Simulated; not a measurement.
Related cells compared by their lattice constants.

Cell A: CaB6 (Pm-3m), 7 atoms in the cell, k-point mesh 8×8×8 on the run's own vectors.
```yaml
crystal:
  lattice:
    - [4.14756, 0.00000, 0.00000]
    - [0.00000, 4.14756, 0.00000]
    - [0.00000, 0.00000, 4.14756]
  atoms:
    - { symbol: Ca, position: [0.00000, 0.00000, 0.00000] }
    - { symbol: B, position: [0.20181, 0.50000, 0.50000] }
    - { symbol: B, position: [0.79819, 0.50000, 0.50000] }
    - { symbol: B, position: [0.50000, 0.20181, 0.50000] }
    - { symbol: B, position: [0.50000, 0.79819, 0.50000] }
    - { symbol: B, position: [0.50000, 0.50000, 0.20181] }
    - { symbol: B, position: [0.50000, 0.50000, 0.79819] }
```

Cell B: SrB6 (Pm-3m), 7 atoms in the cell; this is a cell from a database of computed structures that this text hasn't matched to a measured one, k-point mesh 8×8×8 on the run's own vectors.
```xyz
7
Lattice="4.1968 0.0000 0.0000 0.0000 4.1968 0.0000 0.0000 0.0000 4.1968" Properties=species:S:1:pos:R:3 pbc="T T T"
Sr     0.0000     0.0000     0.0000
B      0.8528     2.0984     2.0984
B      3.3441     2.0984     2.0984
B      2.0984     0.8528     2.0984
B      2.0984     3.3441     2.0984
B      2.0984     2.0984     0.8528
B      2.0984     2.0984     3.3441
```

Cell C: BaB6 (Pm-3m), 7 atoms in the cell; this is a cell from a database of computed structures that this text hasn't matched to a measured one, k-point mesh 8×8×8 on the run's own vectors.
```
BaB6
1.0
    4.26901     0.00000     0.00000
    0.00000     4.26901     0.00000
    0.00000     0.00000     4.26901
Ba B
1 6
Direct
  0.00000   0.00000   0.00000
  0.20521   0.50000   0.50000
  0.79479   0.50000   0.50000
  0.50000   0.20521   0.50000
  0.50000   0.79479   0.50000
  0.50000   0.50000   0.20521
  0.50000   0.50000   0.79479
```

Computed with an electronic-structure code (plane waves, PAW), the program's default PAW set. Each column's cells are at rest at that level. Cells are local rest points, mostly with their start's symmetry. The meshes named are those of the closing points. Distinct lengths of the conventional cell; for sheets those of the run's cell.

Values (Å):

| cell | PBE | r2SCAN (own geometry) |
|---|---|---|
| A | 4.148 | 4.137 |
| B | 4.197 | 4.188 |
| C | 4.269 | 4.268 |

With PBE the first length is lowest for A and highest for C. With r2SCAN (own geometry) the first length is lowest for A and highest for C.

The program is a quantum-chemistry and plane-wave code.
